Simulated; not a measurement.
A made-up structure of C₃Cl, doublet:

```
4
angstrom
Cl 2.5228 0.4637 -1.3452
C -0.1668 0.0490 -0.0407
C 1.1399 -0.1142 -0.4037
C 0.7368 -0.4368 0.8612
```

It is relaxed with PBE-D4/def2-SVP and then PBE0-D4/def2-TZVP. Atoms count as bonded within 1.22 times the sum of their covalent radii (H–H: 0.88 Å). The end point is not checked to be a true minimum.

Task: Does its bonding change? (A judgement: the text doesn't fix the answer.)

Result: By the calculation: No: no bond forms or breaks.

Where it ends: The first stage lowers the energy by 0.24 eV in 5 steps. It ends as C₃Cl ([Cl][C]1[C][C]1):
```csv
atom,x (Å),y (Å),z (Å)
Cl1,2.4544,0.3957,-1.3436
C2,-0.1470,0.0159,-0.0831
C3,1.1944,0.0300,-0.3405
C4,0.7309,-0.4799,0.8389
```

Labels in which every atom is bracketed show which atoms are joined, not bond orders.

For scale, one of the runs: PBE0-D4/def2-TZVP relaxation, 130 basis functions, launched by `dft run in.yaml --threads 2 --pin off --events-out ev --progress --plain --max-ram 4352MiB`. Hardware: 2 CPU threads of an Intel Xeon Platinum 8175M, shared host. Wall time about 32 s.
